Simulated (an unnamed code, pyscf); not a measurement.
`[CH]1=[CH][CH2]1` -> `[CH]1=[CH][CH2]1`, a hydrogen shift on the singlet surface: C–H broken, C–H formed. Optimised with ωB97X-D3(BJ)/def2-SVP in PySCF. Wave-function energies: unnamed code, frozen core, RHF or UHF references. In kJ/mol, from the reactant's lowest minimum found.

```json
[
 {"level": "PBE/def2-TZVP", "barrier": "371.32", "reaction energy": "0.00"},
 {"level": "M06-2X/def2-TZVP", "barrier": "410.49", "reaction energy": "0.00"},
 {"level": "CCSD(T)/cc-pV(D+d)Z", "barrier": "403.20", "reaction energy": "0.00"},
 {"level": "CCSDT(Q)/cc-pV(D+d)Z", "barrier": "(withheld)", "reaction energy": "0.00"},
 {"level": "CCSD(T)/cc-pV(T+d)Z", "barrier": "402.83", "reaction energy": "0.00"},
 {"level": "CCSD(T)/cc-pV(Q+d)Z", "barrier": "(withheld)", "reaction energy": "0.00"}
]
```

Question: Fill in the missing entries.

Answer: 
- CCSDT(Q)/cc-pV(D+d)Z, barrier: 400.39
- CCSD(T)/cc-pV(Q+d)Z, barrier: 401.09

In cc-pV(D+d)Z, going from CCSD(T) to CCSDT(Q) shifts the barrier by -2.81 and the reaction energy by 0.00 kJ/mol. With HF in the quadruple-zeta basis and the correlation energy extrapolated as X⁻³ from X = 3, 4, CCSD(T) gives 401.08 and 0.00; adding the double-zeta shift gives ΔE‡ = 398.26 and ΔE = 0.00 kJ/mol, without core correlation, relativity or geometry relaxation at these levels. The same reactants have a lower exit, to :HC–CH=CH₂ [singlet] (barrier +165.91 kJ/mol at ωB97M-D3(BJ), against +404.51 kJ/mol here). cyclic C₃H₄ (SMILES C1=CC1) lies 93.44 kJ/mol over its isomer H₂C=C=CH₂ (electronic energy, ωB97M-D3(BJ)). This is the saddle that the search found; another between the same sides may lie lower.
